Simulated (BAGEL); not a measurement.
# C3H7F (2-fluoropropane): HF/cc-pVDZ (density fitting with qzvpp-jkfit)

Aim: the vertical ionisation energy of C3H7F (2-fluoropropane) at HF/cc-pVDZ (density fitting with qzvpp-jkfit), from 2 runs. 

The results are computed with BAGEL 1.2.2.

4 further runs of the same task are left out: 2 that didn't finish, 2 set aside as unsound or not needed. Runs told in other sessions of the task aren't counted.

## Step 1: The molecule

C3H7F has 11 atoms, charge 0, and is taken as a singlet. As SMILES, `CC(C)F`. The coordinates come from a PBE0-D4/def2-TZVP relaxation.

Bond lengths: C1–C2 1.508 Å, C2–C3 1.508 Å, C2–F4 1.396 Å, C1–H5 1.091 Å, C1–H6 1.092 Å, C1–H7 1.092 Å, C2–H8 1.096 Å, C3–H9 1.092 Å, C3–H10 1.091 Å, C3–H11 1.092 Å. Some angles: C1–C2–C3 113.9°, C1–C2–F4 108.3°, C3–C2–F4 108.3°, C1–C2–H8 110.1°, C3–C2–H8 110.1°, F4–C2–H8 105.9°, C2–C1–H5 110.6°, C2–C1–H6 110.3°, C2–C1–H7 110.4°, C2–C3–H9 110.4°.

## Step 2: The energy at HF/cc-pVDZ (density fitting with qzvpp-jkfit)

File input.json:

```json
{ "bagel": [

{
  "title": "molecule",
  "basis": "cc-pvdz.json",
  "df_basis": "qzvpp-jkfit",
  "angstrom": true,
  "geometry": [
    { "atom": "C", "xyz": [      -0.234500,       1.045100,      -0.703000 ] },
    { "atom": "C", "xyz": [      -0.479600,      -0.306600,      -0.081300 ] },
    { "atom": "C", "xyz": [       0.626400,      -0.766200,       0.834700 ] },
    { "atom": "F", "xyz": [      -0.614100,      -1.242400,      -1.108400 ] },
    { "atom": "H", "xyz": [      -1.041900,       1.303400,      -1.390000 ] },
    { "atom": "H", "xyz": [      -0.180600,       1.814100,       0.071000 ] },
    { "atom": "H", "xyz": [       0.707700,       1.043900,      -1.256000 ] },
    { "atom": "H", "xyz": [      -1.436600,      -0.307200,       0.453700 ] },
    { "atom": "H", "xyz": [       1.578500,      -0.788700,       0.299400 ] },
    { "atom": "H", "xyz": [       0.417300,      -1.766700,       1.216600 ] },
    { "atom": "H", "xyz": [       0.722800,      -0.085600,       1.683800 ] }
  ]
},

{
  "title": "hf"
},

{
  "title": "print",
  "file": "orbitals.molden",
  "orbitals": true
}

]}
```

The basis set cc-pVDZ is read from a file made from the Basis Set Exchange's data (not shown).

Run with:

```console
$ BAGEL_NUM_THREADS=1 BAGEL input.json > input.out
```

Standard output:

```text
* using 1 threads per process

  ===============================================================
  ===============================================================

  *** Geometry ***

  { "atom" : "C", "xyz" : [     -0.443141,      1.974953,     -1.328477 ] },
  { "atom" : "C", "xyz" : [     -0.906313,     -0.579390,     -0.153635 ] },
  { "atom" : "C", "xyz" : [      1.183724,     -1.447908,      1.577354 ] },
  { "atom" : "F", "xyz" : [     -1.160481,     -2.347796,     -2.094572 ] },
  { "atom" : "H", "xyz" : [     -1.968906,      2.463069,     -2.626719 ] },
  { "atom" : "H", "xyz" : [     -0.341285,      3.428152,      0.134171 ] },
  { "atom" : "H", "xyz" : [      1.337359,      1.972685,     -2.373496 ] },
  { "atom" : "H", "xyz" : [     -2.714781,     -0.580524,      0.857369 ] },
  { "atom" : "H", "xyz" : [      2.982933,     -1.490427,      0.565784 ] },
  { "atom" : "H", "xyz" : [      0.788583,     -3.338579,      2.299041 ] },
  { "atom" : "H", "xyz" : [      1.365894,     -0.161761,      3.181921 ] },

  Number of auxiliary basis functions:      428

  Since a DF basis is specified, we compute 2- and 3-index integrals:
    o Being stored without compression. Storage requirement is 0.028 GB

  Number of basis functions:       91
  Number of electrons      :       34

    * METHOD: MOLECULE                             0.18

  *** RHF ***

  === Nuclear Repulsion ===
   133.0585992146

      * DIIS with orbital gradients will be used.

  === RHF iteration (cc-pvdz.json) ===
      0       -216.94494567          0.01431432           0.05
      1       -217.10056173          0.00632002           0.05
      2       -217.13120009          0.00165089           0.05
      3       -217.13361125          0.00058461           0.05
      4       -217.13384282          0.00006672           0.05
      5       -217.13384718          0.00001839           0.05
      6       -217.13384755          0.00000568           0.05
      7       -217.13384759          0.00000153           0.05
      8       -217.13384759          0.00000037           0.04
      9       -217.13384759          0.00000011           0.05
     10       -217.13384759          0.00000003           0.05
     11       -217.13384759          0.00000001           0.05
     12       -217.13384759          0.00000000           0.05
    * SCF iteration converged.

    * Permanent dipole moment:
           (   -0.121192,    -0.558790,    -0.590448) a.u.

    * METHOD: HF                                   0.74

    * METHOD: PRINT                                0.01

  ===============================================================
```

Run time: 1.1 s. Hardware: 1 thread of Arm Neoverse V2, shared host.

## Step 3: The doublet cation at the same level

input.json: that of step 2 with these lines changed.

```diff
@@ -6,3 +6,3 @@
   "df_basis": "qzvpp-jkfit",
-  "angstrom": true,
+  "angstrom": "true",
   "geometry": [
@@ -22,11 +22,5 @@
 
-{
-  "title": "hf"
-},
+{ "title": "uhf", "charge": 1, "nopen": 1 },
 
-{
-  "title": "print",
-  "file": "orbitals.molden",
-  "orbitals": true
-}
+{ "title": "print", "file": "orbitals.molden", "orbitals": "true" }
```

The basis set cc-pVDZ is read from a file made from the Basis Set Exchange's data (not shown).

Run with:

```console
$ BAGEL_NUM_THREADS=1 BAGEL input.json > input.out
```

Standard output:

```text
* using 1 threads per process

  ===============================================================
  ===============================================================

  *** Geometry ***

  { "atom" : "C", "xyz" : [     -0.443141,      1.974953,     -1.328477 ] },
  { "atom" : "C", "xyz" : [     -0.906313,     -0.579390,     -0.153635 ] },
  { "atom" : "C", "xyz" : [      1.183724,     -1.447908,      1.577354 ] },
  { "atom" : "F", "xyz" : [     -1.160481,     -2.347796,     -2.094572 ] },
  { "atom" : "H", "xyz" : [     -1.968906,      2.463069,     -2.626719 ] },
  { "atom" : "H", "xyz" : [     -0.341285,      3.428152,      0.134171 ] },
  { "atom" : "H", "xyz" : [      1.337359,      1.972685,     -2.373496 ] },
  { "atom" : "H", "xyz" : [     -2.714781,     -0.580524,      0.857369 ] },
  { "atom" : "H", "xyz" : [      2.982933,     -1.490427,      0.565784 ] },
  { "atom" : "H", "xyz" : [      0.788583,     -3.338579,      2.299041 ] },
  { "atom" : "H", "xyz" : [      1.365894,     -0.161761,      3.181921 ] },

  Number of auxiliary basis functions:      428

  Since a DF basis is specified, we compute 2- and 3-index integrals:
    o Being stored without compression. Storage requirement is 0.028 GB

  Number of basis functions:       91
  Number of electrons      :       34

    * METHOD: MOLECULE                             0.17

  *** Open-shell HF ***

  === Nuclear Repulsion ===
   133.0585992146

      * DIIS with orbital gradients will be used.

  === UHF iteration (cc-pvdz.json) ===
      0       -216.50805970          0.02689241           0.08
      1       -216.64485918          0.01671219           0.08
      2       -216.67415386          0.01051896           0.08
      3       -216.69682918          0.00165088           0.08
      4       -216.69804009          0.00074391           0.08
      5       -216.69847395          0.00045288           0.08
      6       -216.69886373          0.00017305           0.08
      7       -216.69893156          0.00014067           0.08
      8       -216.69896629          0.00011126           0.08
      9       -216.69902297          0.00008630           0.08
[... 55 lines of this table left out ...]
     65       -216.69908304          0.00000002           0.10
     66       -216.69908304          0.00000002           0.11
     67       -216.69908304          0.00000001           0.10
     68       -216.69908304          0.00000001           0.11
    * SCF iteration converged.

    * S^2 (UHF) is 0.7660

    * Permanent dipole moment:
           (    0.083014,    -0.737574,    -0.917094) a.u.

    * METHOD: UHF                                  6.26

    * METHOD: PRINT                                0.01

  ===============================================================
```

It took 6.6 s on 1 thread of Arm Neoverse V2, shared host.

## Step 4: Outcome

Level: HF/cc-pVDZ (density fitting with qzvpp-jkfit).

| quantity | value |
| --- | --- |
| singlet C3H7F: total energy | -217.13385 Eh |
| singlet C3H7F: dipole moment | 2.09 D |
| singlet C3H7F: HOMO energy | -13.03 eV |
| singlet C3H7F: LUMO energy | 4.88 eV |
| singlet C3H7F: HOMO–LUMO gap | 17.92 eV |
| doublet cation: total energy | -216.69908 Eh |
| doublet cation: ⟨S²⟩ | 0.766 |
| vertical ionisation energy (to the doublet cation) | 11.831 eV |

In words: The vertical ionisation energy comes to 11.83 eV (273 kcal/mol). −ε(HOMO) before ionisation, 13.03 eV, is 1.20 eV above this ionisation energy.
